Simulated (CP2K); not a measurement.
# C3HN (cyanoacetylene) at 3 levels

We compute a comparison of 3 runs (BLYP-D3(BJ)/DZVP-MOLOPT-SR-GTH, PBE/DZVP-MOLOPT-SR-GTH, wB97X/def2-SVPD) of C3HN (cyanoacetylene). 

The calculation is run with CP2K 2026.2.

### 1 Starting point

C3HN: 5 atoms, total charge 0, spin state singlet. As SMILES, `C#CC#N`. The coordinates come from a PBE0-D4/def2-TZVP relaxation.

Bond lengths: C1–C2 1.201 Å, C2–C3 1.369 Å, C3–N4 1.154 Å, C1–H5 1.066 Å. Angles: C1–C2–C3 180.0°, C2–C3–N4 180.0°, C2–C1–H5 179.9°.

### 2 The energy at BLYP-D3(BJ)/DZVP-MOLOPT-SR-GTH (core potential) (run 1)

Input file molecule.xyz:

```xyz
5

C     -0.137800     1.253000     0.148800
C     -0.000300     0.068900     0.002100
C      0.157500    -1.280600    -0.165000
N      0.291100    -2.418400    -0.305600
H     -0.260600     2.303500     0.278300
```

Input file gas.inp:

```
&global
  project_name gas
  run_type ENERGY
  print_level MEDIUM
&end global
&force_eval
  method QS
  &dft
    basis_set_file_name BASIS_MOLOPT
    potential_file_name GTH_POTENTIALS
    charge 0
    multiplicity 1
    ! Quickstep
    &qs
      method GPW
      eps_default 1.0E-10
    &end qs
    &mgrid
      cutoff 400
      rel_cutoff 50
      ngrids 4
    &end mgrid
    &poisson
      periodic NONE
      poisson_solver WAVELET
    &end poisson
    &scf
      scf_guess ATOMIC
      eps_scf 1.0E-06
      max_scf 150
      added_mos 5
      &diagonalization
        algorithm STANDARD
      &end diagonalization
      &mixing
        method DIRECT_P_MIXING
        alpha 0.4
      &end mixing
    &end scf
    &xc
      &xc_functional BLYP
      &end xc_functional
      &vdw_potential
        potential_type PAIR_POTENTIAL
        &pair_potential
          type DFTD3(BJ)
          parameter_file_name dftd3.dat
          reference_functional BLYP
          r_cutoff 15
        &end pair_potential
      &end vdw_potential
    &end xc
    &print
      &moments
        periodic F
        reference COM
        max_moment 1
      &end moments
      &mo ON
        energies T
        occupation_numbers T
        ndigits 6
        &each
          qs_scf 0
        &end each
        add_last NUMERIC
      &end mo
      &hirshfeld OFF
      &end hirshfeld
    &end print
  &end dft
  &subsys
    &cell
      abc [angstrom] 14.7 14.7 14.7
      periodic NONE
    &end cell
    &topology
      coord_file_name molecule.xyz
      coord_file_format XYZ
      &center_coordinates
      &end center_coordinates
    &end topology
    &kind C
      basis_set DZVP-MOLOPT-SR-GTH-q4
      potential GTH-BLYP-q4
    &end kind
    &kind N
      basis_set DZVP-MOLOPT-SR-GTH-q5
      potential GTH-BLYP-q5
    &end kind
    &kind H
      basis_set DZVP-MOLOPT-SR-GTH-q1
      potential GTH-BLYP-q1
    &end kind
  &end subsys
&end force_eval
```

The run is started by

```sh
$ OMP_NUM_THREADS=1 cp2k.psmp -i gas.inp -o gas.out
```

Output:

```text
CP2K| version string:                                       CP2K version 2026.2
[...]
 GLOBAL| Method name                                                        CP2K
[...]
 GLOBAL| Run type                                                         ENERGY
[...]
 DFT| Spin restricted Kohn-Sham (RKS) calculation                            RKS
 DFT| Multiplicity                                                             1
[...]
 DFT| Charge                                                                   0
[...]
 FUNCTIONAL| BECKE88:
 FUNCTIONAL| LYP:
[...]
 QS| Method:                                                                 GPW
[...]
 QS| Density cutoff [a.u.]:                                                200.0
[...]
 QS| Relative density cutoff [a.u.]:                                        25.0
[...]
                             - Atoms:                                          5
[...]
                             - Spherical basis functions:                     57
[...]
 Number of electrons:                                                         18
[...]
     1 P_Mix/Diag. 0.40E+00    5.6     1.00955805       -26.7670501183 -2.68E+01
[...]
    25 DIIS/Diag.  0.83E-06    4.8     0.00000054       -27.4198617657 -6.47E-13
  *** SCF run converged in    25 steps ***
[...]
  Overlap energy of the core charge distribution:               0.00002238020114
  Self energy of the core charge distribution:                -66.39484551864358
  Core Hamiltonian energy:                                     20.07192445898439
  Hartree energy:                                              26.75163681621207
  Exchange-correlation energy:                                 -7.84235276976361
  Dispersion energy:                                           -0.00624713265492
  Total energy:                                               -27.41986176566450
[...]
                     Mulliken Population Analysis
 #  Atom  Element  Kind  Atomic population                           Net charge
       1     C        1          3.909900                              0.090100
       2     C        1          3.948016                              0.051984
       3     C        1          3.767790                              0.232210
       4     N        2          5.414451                             -0.414451
       5     H        3          0.959842                              0.040158
 # Total charge                             18.000000                  0.000000
[...]
  Dipole moment [Debye]
    X= -0.4408361E+00 Y=  0.3767829E+01 Z=  0.4658064E+00  Total=      3.8220218
 ENERGY| Total FORCE_EVAL ( QS ) energy [hartree]            -27.419861765664500
[...]
```

Run time: 2.1 min. Hardware: 1 thread of Arm Neoverse V1, shared host; peak memory 2 GiB.

### 3 A single-point energy at PBE/DZVP-MOLOPT-SR-GTH (core potential) (run 2)

molecule.xyz is that of step 2.

Input file qs.inp:

```
&GLOBAL
   PROJECT qs
   RUN_TYPE ENERGY
   PRINT_LEVEL MEDIUM
&END GLOBAL

&FORCE_EVAL
   METHOD QUICKSTEP
   &DFT
      BASIS_SET_FILE_NAME BASIS_MOLOPT
      POTENTIAL_FILE_NAME GTH_POTENTIALS
      CHARGE 0
      MULTIPLICITY 1
      &QS
         METHOD GPW
         EPS_DEFAULT 1.0E-10
      &END QS
      &MGRID
         CUTOFF 400
         REL_CUTOFF 50
         NGRIDS 4
      &END MGRID
      &POISSON
         PERIODIC NONE
         POISSON_SOLVER WAVELET
      &END POISSON
      &SCF
         SCF_GUESS ATOMIC
         EPS_SCF 1.0E-06
         MAX_SCF 100
         ADDED_MOS 3
         &DIAGONALIZATION
            ALGORITHM STANDARD
         &END DIAGONALIZATION
         &MIXING
            METHOD PULAY_MIXING
            ALPHA 0.4
            NBUFFER 8
         &END MIXING
      &END SCF
      &XC
         &XC_FUNCTIONAL PBE
         &END XC_FUNCTIONAL
      &END XC
      &PRINT
         &MOMENTS
            PERIODIC F
            REFERENCE COM
            MAX_MOMENT 1
         &END MOMENTS
         &MO ON
            ENERGIES T
            OCCUPATION_NUMBERS T
            NDIGITS 6
            &EACH
               QS_SCF 0
            &END EACH
            ADD_LAST NUMERIC
         &END MO
         &HIRSHFELD OFF
         &END HIRSHFELD
      &END PRINT
   &END DFT
   &SUBSYS
      &CELL
         ABC [angstrom] 14.7 14.7 14.7
         PERIODIC NONE
      &END CELL
      &TOPOLOGY
         COORD_FILE_NAME molecule.xyz
         COORD_FILE_FORMAT XYZ
         &CENTER_COORDINATES
         &END CENTER_COORDINATES
      &END TOPOLOGY
      &KIND C
         BASIS_SET DZVP-MOLOPT-SR-GTH-q4
         POTENTIAL GTH-PBE-q4
      &END KIND
      &KIND N
         BASIS_SET DZVP-MOLOPT-SR-GTH-q5
         POTENTIAL GTH-PBE-q5
      &END KIND
      &KIND H
         BASIS_SET DZVP-MOLOPT-SR-GTH-q1
         POTENTIAL GTH-PBE-q1
      &END KIND
   &END SUBSYS
&END FORCE_EVAL
```

The run is started by

```sh
$ OMP_NUM_THREADS=1 cp2k.psmp qs.inp > qs.out
```

Output:

```text
CP2K| version string:                                       CP2K version 2026.2
[...]
 GLOBAL| Method name                                                        CP2K
[...]
 GLOBAL| Run type                                                         ENERGY
[...]
 DFT| Spin restricted Kohn-Sham (RKS) calculation                            RKS
 DFT| Multiplicity                                                             1
[...]
 DFT| Charge                                                                   0
[...]
 FUNCTIONAL| PBE:
 QS| Method:                                                                 GPW
[...]
 QS| Density cutoff [a.u.]:                                                200.0
[...]
 QS| Relative density cutoff [a.u.]:                                        25.0
[...]
                             - Atoms:                                          5
[...]
                             - Spherical basis functions:                     57
[...]
 Number of electrons:                                                         18
[...]
     1 NoMix/Diag. 0.40E+00    5.8     1.01362840       -26.8450281570 -2.68E+01
[...]
    19 Pulay/Diag. 0.40E+00    5.9     0.00000089       -27.4856823192 -5.69E-07
  *** SCF run converged in    19 steps ***
[...]
  Overlap energy of the core charge distribution:               0.00002318782233
  Self energy of the core charge distribution:                -66.26611657891043
  Core Hamiltonian energy:                                     19.99614648784869
  Hartree energy:                                              26.70337893082949
  Exchange-correlation energy:                                 -7.91911434676992
  Total energy:                                               -27.48568231917984
[...]
                     Mulliken Population Analysis
 #  Atom  Element  Kind  Atomic population                           Net charge
       1     C        1          3.913807                              0.086193
       2     C        1          3.958238                              0.041762
       3     C        1          3.797099                              0.202901
       4     N        2          5.379993                             -0.379993
       5     H        3          0.950863                              0.049137
 # Total charge                             18.000000                 -0.000000
[...]
  Dipole moment [Debye]
    X= -0.4371912E+00 Y=  0.3734170E+01 Z=  0.4614630E+00  Total=      3.7878900
 ENERGY| Total FORCE_EVAL ( QS ) energy [hartree]            -27.485682319179841
[...]
```

Wall time 1.9 min (1 thread of Arm Neoverse V1, shared host); peak memory 3.5 GiB.

### 4 A single-point energy at wB97X/def2-SVPD (run 3)

Input file run.inp:

```
&GLOBAL
  PROJECT_NAME run
  RUN_TYPE ENERGY
  PRINT_LEVEL MEDIUM
&END GLOBAL
&FORCE_EVAL
  METHOD QS
  &DFT
    BASIS_SET_FILE_NAME ./def2_svpd.basis
    POTENTIAL_FILE_NAME POTENTIAL
    &QS
      METHOD GAPW
      EPS_DEFAULT 1.0E-10
    &END QS
    &MGRID
      CUTOFF 280
      REL_CUTOFF 50
      NGRIDS 4
    &END MGRID
    &POISSON
      PERIODIC NONE
      POISSON_SOLVER WAVELET
    &END POISSON
    ! self-consistent field
    &SCF
      SCF_GUESS ATOMIC
      EPS_SCF 1.0E-07
      MAX_SCF 150
      ADDED_MOS 10
      &DIAGONALIZATION
        ALGORITHM STANDARD
      &END DIAGONALIZATION
      &MIXING
        METHOD DIRECT_P_MIXING
        ALPHA 0.4
      &END MIXING
    &END SCF
    ! exchange and correlation
    &XC
      &XC_FUNCTIONAL
        &HYB_GGA_XC_WB97X
        &END HYB_GGA_XC_WB97X
      &END XC_FUNCTIONAL
      &HF
        FRACTION 1.0
        &SCREENING
          EPS_SCHWARZ 1.0E-10
        &END SCREENING
        &INTERACTION_POTENTIAL
          POTENTIAL_TYPE MIX_CL
          SCALE_COULOMB 0.157706
          SCALE_LONGRANGE 0.842294
          OMEGA 0.3
        &END INTERACTION_POTENTIAL
        &MEMORY
          MAX_MEMORY 1050
        &END MEMORY
      &END HF
    &END XC
    ! extra output
    &PRINT
      &MOMENTS
        PERIODIC F
        REFERENCE COM
        MAX_MOMENT 1
      &END MOMENTS
      &MO ON
        ENERGIES T
        OCCUPATION_NUMBERS T
        NDIGITS 6
        &EACH
          QS_SCF 0
        &END EACH
        ADD_LAST NUMERIC
      &END MO
      &LOWDIN ON
      &END LOWDIN
      &HIRSHFELD OFF
      &END HIRSHFELD
    &END PRINT
  &END DFT
  &SUBSYS
    &CELL
      ABC 16.3 16.3 16.3
      PERIODIC NONE
    &END CELL
    &COORD
      C      7.996950     9.460450     8.312450
      C      8.134450     8.276350     8.165750
      C      8.292250     6.926850     7.998650
      N      8.425850     5.789050     7.858050
      H      7.874150    10.510950     8.441950
    &END COORD
    &KIND C
      BASIS_SET def2-SVPD
      POTENTIAL ALL
      LEBEDEV_GRID 194
      RADIAL_GRID 100
    &END KIND
    &KIND N
      BASIS_SET def2-SVPD
      POTENTIAL ALL
      LEBEDEV_GRID 194
      RADIAL_GRID 100
    &END KIND
    &KIND H
      BASIS_SET def2-SVPD
      POTENTIAL ALL
      LEBEDEV_GRID 194
      RADIAL_GRID 100
    &END KIND
  &END SUBSYS
&END FORCE_EVAL
```

The run is started by

```sh
$ OMP_NUM_THREADS=1 cp2k.psmp run.inp > run.out
```

Output:

```text
CP2K| version string:                                       CP2K version 2026.2
[...]
 GLOBAL| Method name                                                        CP2K
[...]
 GLOBAL| Run type                                                         ENERGY
[...]
 DFT| Spin restricted Kohn-Sham (RKS) calculation                            RKS
 DFT| Multiplicity                                                             1
[...]
 DFT| Charge                                                                   0
[...]
 FUNCTIONAL| HYB_GGA_XC_WB97X:
[...]
 QS| Method:                                                                GAPW
[...]
 QS| Density cutoff [a.u.]:                                                140.0
[...]
 QS| Relative density cutoff [a.u.]:                                        25.0
[...]
                             - Atoms:                                          5
[...]
                             - Spherical basis functions:                     88
[...]
 Number of electrons:                                                         26
[...]
     1 P_Mix/Diag. 0.40E+00    8.5     7.57854465      -170.2663947547 -1.70E+02
[...]
    19 DIIS/Diag.  0.52E-07    5.7     0.00000002      -169.3952279252  2.84E-14
  *** SCF run converged in    19 steps ***
[...]
  Overlap energy of the core charge distribution:               0.00009912020128
  Self energy of the core charge distribution:               -136.54829055920760
  Core Hamiltonian energy:                                    -29.11429343273962
  Hartree energy:                                              53.18223638467708
  Exchange-correlation energy:                                 -5.07644484216721
  Hartree-Fock Exchange energy:                                -6.94292246877412
[...]
                     Mulliken Population Analysis
 #  Atom  Element  Kind  Atomic population                           Net charge
       1     C        1          7.702450                             -1.702450
       2     C        1          4.221584                              1.778416
       3     C        1          6.077364                             -0.077364
       4     N        2          6.958371                              0.041629
       5     H        3          1.040231                             -0.040231
 # Total charge                             26.000000                 -0.000000
[...]
  Dipole moment [Debye]
    X= -0.4543009E+00 Y=  0.3883614E+01 Z=  0.4795229E+00  Total=      3.9393892
 ENERGY| Total FORCE_EVAL ( QS ) energy [hartree]           -169.395227925242096
[...]
```

Wall time 1.9 min (1 thread of Arm Neoverse V1, shared host); peak memory 2 GiB.

### 5 The series

```
run                                            level  core potential  iteration cap  energy (Eh)  dipole moment (D)  HOMO energy (eV)  LUMO energy (eV)  wall time
  1  BLYP-D3(BJ)/DZVP-MOLOPT-SR-GTH (core potential)        GTH-BLYP            150   -27.419862               3.82             -7.53             -2.27    2.1 min
  2          PBE/DZVP-MOLOPT-SR-GTH (core potential)         GTH-PBE            100   -27.485682               3.79             -7.80             -2.52    1.9 min
  3                                  wB97X/def2-SVPD            none            150  -169.395228               3.94            -11.42              0.56    1.9 min
```

### 6 Outcome

| quantity | value |
| --- | --- |
| run 3: total energy | -169.39523 Eh |
| run 3: dipole moment | 3.94 D |
| run 3: HOMO energy | -11.42 eV |
| run 3: LUMO energy | 0.56 eV |
| run 3: HOMO–LUMO gap | 11.98 eV |

The dipole moment (its size) runs from 3.79 D (PBE/DZVP-MOLOPT-SR-GTH) to 3.94 D (wB97X/def2-SVPD). The two ends differ in method and basis and core potential. The HOMO–LUMO gap runs from 5.25 eV (BLYP-D3(BJ)/DZVP-MOLOPT-SR-GTH) to 11.98 eV (wB97X/def2-SVPD). Totals of different functionals can't be ranked against each other. Some runs of one species differ in core potentials or relativity; totals across that change don't compare. All runs together took 5.9 min, the longest 2.1 min.
